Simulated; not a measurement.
The input, for the program:

```yaml
crystal:
  periodic: [false, false, false]
  atoms:
    - {symbol: Al, position_ang: [0.000000, 0.000000, 1.885345]}
    - {symbol: O, position_ang: [0.000000, 0.000000, -0.467655]}
    - {symbol: H, position_ang: [0.000000, 0.000000, -1.417691]}
basis:
  gaussian: {orbitals: 6-31G}
magnetization: {spin_polarized: false}
correlation: {method: ccsdt_q, electrons: outside_noble_gas}
accuracy: high
output: {forces: true}
```

```sh
$ dft run in.yaml --threads 1 --pin off --events-out ev --progress --plain --max-ram 2393MiB
```

Log:

```
452 factors; integrals over basis functions are off by at most 3.9e-9 eV
mean field evaluation 1: about -8629.3897 eV, gradient 4.3e1 eV
mean field evaluation 2: about -8629.3906 eV, gradient 4.3e1 eV
mean field evaluation 4: about -8633.3788 eV, gradient 3.1e0 eV
mean field evaluation 8: about -8633.4178 eV, gradient 1.3e-3 eV
mean field evaluation 16: about -8633.3693 eV, gradient 3.1e0 eV
mean field -8633.41780087 eV, -317.2722522411 hartree, gradient 8.8e-8 eV, S^2 0.000000; 0 other end points of the search recorded, 0 dependent functions left out
6 core orbitals not correlated: weight in the atoms' cores, before any rotation towards them, 1.000 or more for the frozen orbitals, at most 0.000 for the correlated occupied ones
reference -8633.41780087 eV, -317.2722522411 hartree; 5, 5 occupied and 13, 13 virtual orbitals, 452 factors
second order -4.37506705 eV of doubles, -0.00000000 eV of singles
cycle   1  -4.35388203 eV  change    2.1e-2 eV  update   1.5e-1
cycle   2  -4.63045087 eV  change   -2.8e-1 eV  update   1.3e-1
cycle   3  -4.84444909 eV  change   -2.1e-1 eV  update   6.3e-2
cycle   4  -4.88214020 eV  change   -3.8e-2 eV  update   3.4e-2
cycle   5  -4.87424527 eV  change    7.9e-3 eV  update   1.6e-2
...
cycle  20  -4.88473659 eV  change    5.2e-9 eV  update   9.1e-8
cycle  21  -4.88473578 eV  change    8.1e-7 eV  update   1.2e-7
cycle  22  -4.88473576 eV  change    1.9e-8 eV  update   7.1e-8
cycle  23  -4.88473576 eV  change    3.3e-9 eV  update   4.7e-8
cycle  24  -4.88473574 eV  change    2.2e-8 eV  update   2.2e-8
cycle  25  -4.88473574 eV  change   -2.0e-9 eV  update   7.8e-9
cycle  26  -4.88473574 eV  change   -2.2e-9 eV  update   4.4e-9
cycle  27  -4.88473574 eV  change  -2.8e-10 eV  update   2.3e-9
cycle  28  -4.88473574 eV  change  -4.5e-10 eV  update   1.3e-9
cycle  29  -4.88473574 eV  change  -8.2e-11 eV  update   1.1e-9
perturbative correction -0.04902384 eV, -0.0018015927 hartree
the calculation of the forces begins
Total energy: -8638.35156044 eV, -317.4535645614 hartree
Atom 0 at     0.000000     0.000000     1.885345 Å, force    -0.000000    -0.000000    -3.804841 eV/Å
Atom 1 at     0.000000     0.000000    -0.467655 Å, force     0.000000     0.000000     5.145094 eV/Å
Atom 2 at     0.000000     0.000000    -1.417691 Å, force    -0.000000    -0.000000    -1.340253 eV/Å
Dipole moment:     0.000000    -0.000000     0.431305 e Å
```

Forces (eV/Å):
```
Al   0.000  0.000 -3.805
O    0.000  0.000  5.145
H    0.000  0.000 -1.340
```

Ran on 1 thread of Arm Neoverse V1, shared host: 4.8 s wall, 0.15 GiB peak host memory.
